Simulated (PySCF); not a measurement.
**Unknown compound**

The spectra below were simulated for a compound C₃H₄O₂.

1H NMR (600 MHz, computed): δ 3.95 (m, 2H), 3.27 (m, 2H).

13C{1H} NMR (computed): δ 174.1 (C), 60.9 (CH2), 41.6 (CH2).

PySCF calculation with spin–spin couplings from B3LYP/pcJ-1, geometry: PBE0-D3(BJ)/def2-SVP and NMR shieldings at B3LYP/pcSseg-2/GIAO; isolated molecule, one conformer, equivalent nuclei averaged, relativity neglected.

Referencing at the same level of theory: 1H and 13C against TMS.

Question: Propose a structure and justify it.

Answer: 
- Rings plus π bonds: 2 (1 ring in the answer).
- 3 carbon signals for 3 carbons: no two carbons are equivalent.
- Carbon types of the structure: 1 × C, 2 × CH2, which accounts for all hydrogens.
- δC 174.1: ester carbonyl carbon; lone-pair donation from the attached heteroatom keeps it upfield of a ketone carbonyl.
- δC 60.9: sp3 CH2 bonded to O; the inductive effect lowers its shielding.
- δC 41.6: sp3 CH2 α to a carbonyl; the adjacent C=O deshields it moderately.
- δH 3.95: hydrogen on an sp3 CH2 bonded to O; its carbon carries O, hence the downfield position.
- δH 3.27: hydrogen on an sp3 CH2 α to a carbonyl.

The compound is `O=C1CCO1`.

This is the structure that produced the data.

Multiplet labels drop couplings under 1 Hz and merge nearly equal ones. Couplings among chemically equivalent protons are left out too, so labels in AA′BB′ or AA′XX′ sets are apparent multiplicities. Unscaled 3J(H,H) at this level run about 10 % above measured values. Shifts are as computed. Against solution values, carbons near 30 ppm lie about +3 ppm off and those near 130 ppm about +8 ppm. Of 1211 compounds with measured shifts, 218 miss one by over three times the rms of a fit or turn the order of signals round; such compounds aren't used in these exercises. Only one conformer was computed, so three-bond couplings in flexible chains and rings are approximate.

Wall-clock times with 9 atoms in the input: B3LYP/pcJ-1 indirect spin-spin coupling, 26 s; B3LYP/pcSseg-2 NMR shielding, 28 s. They ran on one thread (processor not recorded). The times give a sense of scale, and aren't a controlled comparison.
